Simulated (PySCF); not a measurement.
Stepwise substitution at one centre (B Cl-SH). All species are isolated molecules in the gas phase. One relaxed conformer stands for each flexible species; it need not be the lowest. Strings in code marks are SMILES.

The S1 excitation (TDA) from two functionals at the same geometries (B3LYP-D3(BJ)/def2-TZVP), both in PySCF: PBE-D3(BJ)/def2-TZVP and B3LYP-D3(BJ)/def2-TZVP. B3LYP has the VWN-RPA correlation part, as in Gaussian. Excitations are Tamm–Dancoff values on a coarser integration grid. The basis has no diffuse functions, so Rydberg states are missing or too high.

| species | PBE-D3(BJ)/def2-TZVP (eV) | B3LYP-D3(BJ)/def2-TZVP (eV) |
|---|---|---|
| 0 of 3 Cl replaced by SH (`ClB(Cl)Cl`) | 5.10 | 5.59 |
| 1 of 3 Cl replaced by SH (`SB(Cl)Cl` (H–S–B–Cl torsion 0°)) | 5.56 | 6.06 |
| 2 of 3 Cl replaced by SH | 5.59 | 5.89 |
| 3 of 3 Cl replaced by SH (`SB(S)S`) | 5.23 | 5.65 |

Over these rows, the whole series from 0 to 3 Cl replaced, PBE minus B3LYP-D3(BJ): mean -0.43 eV, from -0.50 eV to -0.30 eV.
